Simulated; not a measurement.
Job for the program: R-PBE/def2-TZVPPD on C2H3N (SMILES CC#N). Files ending in .json are basis or fitting sets from the Basis Set Exchange.

Input:
```yaml
crystal:
  periodic: [false, false, false]
  atoms:
    - {symbol: C, position_ang: [-1.41350472, -0.09924925, 3.81062733]}
    - {symbol: C, position_ang: [0.03146853, -0.01888853, 3.67730462]}
    - {symbol: N, position_ang: [1.17310230, 0.04481519, 3.55924557]}
    - {symbol: H, position_ang: [-1.85139150, 0.89642844, 3.73988533]}
    - {symbol: H, position_ang: [-1.82423017, -0.72031175, 3.01437857]}
    - {symbol: H, position_ang: [-1.68006639, -0.53553387, 4.77329834]}
basis:
  gaussian:
    orbitals: def2-TZVPPD.json
hamiltonian:
  xc: {name: PBE}
scf: {lower_state_search: off}
```

The head of its log:

```
WARN dft: RAYON_NUM_THREADS=2 ignored (pool sized by the plan → 2); use --threads N
Functional definition: PBE
these checks for a lower state are left out or cut short: stability, starts, cluster_reference, orbital_swaps, neighbouring_geometries, increment
integrals: 0.04 GiB planned
704 factors; their error is unknown
mean field: 0.49 GiB planned
mean field evaluation 1: about -3601.0070 eV, gradient 6.2e1 eV
mean field evaluation 2: about -3589.8428 eV, gradient 8.8e1 eV
```

### Question
What total energy does the run end on?

### Answer
-132.6362 hartree.
